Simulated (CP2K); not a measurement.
# IPEA1-xTB run of C3H2S (SMILES C=C=C=S)

Aim: the energy difference between two shapes of C3H2S at IPEA1-xTB, from 2 runs. 

The calculation is run with CP2K 2026.2.

3 further runs of the same task are left out: 3 set aside as unsound or not needed.

## (1) Starting point

C3H2S: 6 atoms, total charge 0, spin state singlet. As SMILES, `C=C=C=S`. The shape is that of a GFN2-xTB optimisation.

Bond lengths: C1–C2 1.315 Å, C2–C3 1.258 Å, C3–S4 1.574 Å, C1–H5 1.081 Å, C1–H6 1.081 Å. Angles: C1–C2–C3 179.8°, C2–C3–S4 179.8°, C2–C1–H5 121.7°, C2–C1–H6 121.5°, H5–C1–H6 116.8°.

## (2) Energy and gradient at IPEA1-xTB

The input, calc.inp:

```
&GLOBAL
  PROJECT calc
  RUN_TYPE ENERGY_FORCE
  PRINT_LEVEL MEDIUM
&END

&FORCE_EVAL
  METHOD QS
  &DFT
    &QS
      METHOD XTB
      EPS_DEFAULT 1.0E-10
      &XTB
        GFN_TYPE TBLITE
        &TBLITE
          METHOD IPEA1
        &END
        CHECK_ATOMIC_CHARGES F
      &END
    &END
    &POISSON
      PERIODIC NONE
      POISSON_SOLVER ANALYTIC
    &END
    &SCF
      SCF_GUESS ATOMIC
      EPS_SCF 1.0E-06
      MAX_SCF 150
      ADDED_MOS 8
      &DIAGONALIZATION
        ALGORITHM STANDARD
      &END
      &MIXING
        METHOD DIRECT_P_MIXING
        ALPHA 0.4
      &END
    &END
    &PRINT
      &MOMENTS
        PERIODIC F
        REFERENCE COM
        MAX_MOMENT 1
      &END
      &MO ON
        ENERGIES T
        OCCUPATION_NUMBERS T
        NDIGITS 6
        &EACH
          QS_SCF 0
        &END
        ADD_LAST NUMERIC
      &END
      &HIRSHFELD OFF
      &END
    &END
  &END
  &SUBSYS
    &CELL
      ABC 9.6 12.5 9.9
      PERIODIC NONE
    &END
    &COORD
      C      0.300950     1.077990     0.266510
      C     -0.046190    -0.154100    -0.035580
      C     -0.374450    -1.333090    -0.328170
      S     -0.781080    -2.808890    -0.694590
      H      0.127610     1.491600     1.250130
      H      0.773160     1.726480    -0.458300
    &END
    &TOPOLOGY
      &CENTER_COORDINATES
      &END
    &END
  &END
  &PRINT
    &FORCES ON
    &END
  &END
&END
```

On the command line:

```sh
$ OMP_NUM_THREADS=1 cp2k.psmp -i calc.inp > calc.out 2>&1
```

What it wrote:

```text
CP2K| version string:                                       CP2K version 2026.2
[...]
 GLOBAL| Method name                                                        CP2K
[...]
 GLOBAL| Run type                                                   ENERGY_FORCE
[...]
                             - Atoms:                                          6
[...]
                             - Spherical basis functions:                     28
[...]
 Number of electrons:                                                         20
[...]
  *** SCF run converged in    14 steps ***
[...]
  Fermi energy:                                                -0.35533694976936
[...]
 TB_DIPOLE| Moment [Debye]          0.72049316       2.58522411       0.63755373
 TB_DIPOLE| Derivative [a.u.]       0.00000000       0.00000000       0.00000000
[...]
 ENERGY| Total FORCE_EVAL ( QS ) energy [hartree]            -11.932195543688030
 FORCES| Atomic forces [hartree/bohr]
 FORCES|   Atom     x               y               z               |f|
 FORCES|      1 -9.60095848E-04 -3.13595358E-03 -8.65144777E-04   3.39182317E-03
 FORCES|      2 -1.92620094E-03 -6.98367594E-03 -1.68129677E-03   7.43698450E-03
 FORCES|      3  5.14069581E-03  1.81287792E-02  4.44209387E-03   1.93600513E-02
 FORCES|      4 -4.41541361E-03 -1.56530708E-02 -3.82974610E-03   1.67087240E-02
 FORCES|      5  9.21287773E-04  3.71923602E-03  1.33924869E-03   4.05894996E-03
 FORCES|      6  1.23972681E-03  3.92468511E-03  5.94845086E-04   4.15859550E-03
 FORCES| Sum     5.61616725E-17  1.37043155E-16 -5.21501245E-17
 FORCES| Total atomic force                                       1.57017818E-16
[...]
```

Run time: 0.28 s. Hardware: 1 thread of Arm Neoverse V1, shared host.

## (3) The distorted shape, same level

The input, qs.inp:

```
&FORCE_EVAL
  METHOD QUICKSTEP
  &DFT
    CHARGE 0
    MULTIPLICITY 1
    &QS
      METHOD XTB
      EPS_DEFAULT 1.0E-10
      &XTB
        GFN_TYPE TBLITE
        &TBLITE
          METHOD IPEA1
        &END TBLITE
        CHECK_ATOMIC_CHARGES F
      &END XTB
    &END QS
    &POISSON
      PERIODIC NONE
      POISSON_SOLVER ANALYTIC
    &END POISSON
    &SCF
      SCF_GUESS ATOMIC
      EPS_SCF 1.0E-06
      MAX_SCF 150
      ADDED_MOS 8
      &DIAGONALIZATION
        ALGORITHM STANDARD
      &END DIAGONALIZATION
      &MIXING
        METHOD DIRECT_P_MIXING
        ALPHA 0.4
      &END MIXING
    &END SCF
    &PRINT
      &MOMENTS
        PERIODIC F
        REFERENCE COM
        MAX_MOMENT 1
      &END MOMENTS
      &MO ON
        ENERGIES T
        OCCUPATION_NUMBERS T
        NDIGITS 6
        &EACH
          QS_SCF 0
        &END EACH
        ADD_LAST NUMERIC
      &END MO
      &HIRSHFELD OFF
      &END HIRSHFELD
    &END PRINT
  &END DFT
  &SUBSYS
    &CELL
      ABC [angstrom] 9.7 12.8 10.1
      PERIODIC NONE
    &END CELL
    &COORD
      C      0.319670     1.027619     0.074966
      C      0.048668    -0.131055     0.050006
      C     -0.504202    -1.173327    -0.304797
      S     -0.818003    -2.888581    -0.767873
      H      0.107340     1.215193     1.367395
      H      0.923821     1.894129    -0.423120
    &END COORD
    &TOPOLOGY
      &CENTER_COORDINATES
      &END CENTER_COORDINATES
    &END TOPOLOGY
  &END SUBSYS
  &PRINT
    &FORCES ON
    &END FORCES
  &END PRINT
&END FORCE_EVAL

&GLOBAL
  PROJECT_NAME qs
  RUN_TYPE ENERGY_FORCE
  PRINT_LEVEL MEDIUM
&END GLOBAL
```

On the command line:

```sh
$ OMP_NUM_THREADS=1 cp2k.psmp qs.inp > qs.out
```

What it wrote:

```text
CP2K| version string:                                       CP2K version 2026.2
[...]
 GLOBAL| Method name                                                        CP2K
[...]
 GLOBAL| Run type                                                   ENERGY_FORCE
[...]
                             - Atoms:                                          6
[...]
                             - Spherical basis functions:                     28
[...]
 Number of electrons:                                                         20
[...]
  *** SCF run converged in    16 steps ***
[...]
  Fermi energy:                                                -0.36336820243582
[...]
 TB_DIPOLE| Moment [Debye]          1.09767684       3.55779144       0.80712894
 TB_DIPOLE| Derivative [a.u.]       0.00000000       0.00000000       0.00000000
[...]
 ENERGY| Total FORCE_EVAL ( QS ) energy [hartree]            -11.801842992793986
 FORCES| Atomic forces [hartree/bohr]
 FORCES|   Atom     x               y               z               |f|
 FORCES|      1  7.90030532E-02  2.96104141E-01  1.38592639E-01   3.36343670E-01
 FORCES|      2 -5.08630995E-02 -2.03086369E-01 -6.32030306E-02   2.18690995E-01
 FORCES|      3 -2.66726549E-02 -1.82760432E-01 -4.59011594E-02   1.90314799E-01
 FORCES|      4  1.45936933E-02  1.18763861E-01  3.62559980E-02   1.25029308E-01
 FORCES|      5  2.14556196E-02  2.56679532E-02 -8.76165795E-02   9.37862060E-02
 FORCES|      6 -3.75166116E-02 -5.46891535E-02  2.18721329E-02   6.98340164E-02
 FORCES| Sum     4.85722573E-17  3.95516953E-16 -8.32667268E-17
 FORCES| Total atomic force                                       4.07094917E-16
[...]
```

It took 0.28 s on 1 thread of Arm Neoverse V1, shared host.

## (4) Summary of results

Level: IPEA1-xTB.

| quantity | value |
| --- | --- |
| first shape: total energy | -11.93220 Eh |
| first shape: dipole moment (from atomic charges alone) | 2.76 D |
| first shape: HOMO energy | -10.43 eV |
| first shape: LUMO energy | -8.90 eV |
| first shape: HOMO–LUMO gap | 1.53 eV |
| first shape: largest force on an atom | 0.996 eV/Å |
| distorted shape: total energy | -11.80184 Eh |
| distorted shape: dipole moment (from atomic charges alone) | 3.81 D |
| distorted shape: HOMO energy | -10.43 eV |
| distorted shape: LUMO energy | -9.35 eV |
| distorted shape: HOMO–LUMO gap | 1.08 eV |
| distorted shape: largest force on an atom | 17.295 eV/Å |
| energy change with the atoms displaced | 3.547 eV |

In words: With the atoms displaced the energy rises by 3.55 eV (82 kcal/mol). The first shape isn't relaxed at this level, so the change isn't measured from a minimum. The largest force (first shape) is 1.00 eV/Å: the shape isn't a stationary point for this species at this level. The dipole (first shape) comes from point charges on the atoms alone, without atomic dipoles, so it is partial. The dipole (distorted shape) comes from point charges on the atoms alone, without atomic dipoles, so it is partial.
